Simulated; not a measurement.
Input:

Input:
```yaml
crystal:
  periodic: [false, false, false]
  atoms:
    - {symbol: C, position_ang: [0.05579033, 1.15754012, 0.28323632]}
    - {symbol: C, position_ang: [0.06380645, -1.16293543, 0.25834942]}
    - {symbol: C, position_ang: [0.76494387, 0.00613078, -0.32524909]}
    - {symbol: C, position_ang: [-0.67692040, 0.00170417, -0.37693512]}
    - {symbol: H, position_ang: [0.02306974, 1.28115780, 1.36609250]}
    - {symbol: H, position_ang: [0.06246247, 2.08444980, -0.27861575]}
    - {symbol: H, position_ang: [0.03202083, -1.30997191, 1.33830284]}
    - {symbol: H, position_ang: [0.07684004, -2.07751359, -0.32325246]}
    - {symbol: H, position_ang: [-1.44011468, 0.00724010, -1.13893632]}
basis:
  gaussian:
    orbitals: def2-TZVPD
hamiltonian:
  xc: {name: PBE0}
magnetization: {spin_polarized: true, initial_magnetization: 1}
output: {forces: true}
```

Q: What final total energy does it print?

A: -155.13044 Eh (PBE0/def2-TZVPD). The basis has 193 functions.

It need not be the lowest isomer of its formula.
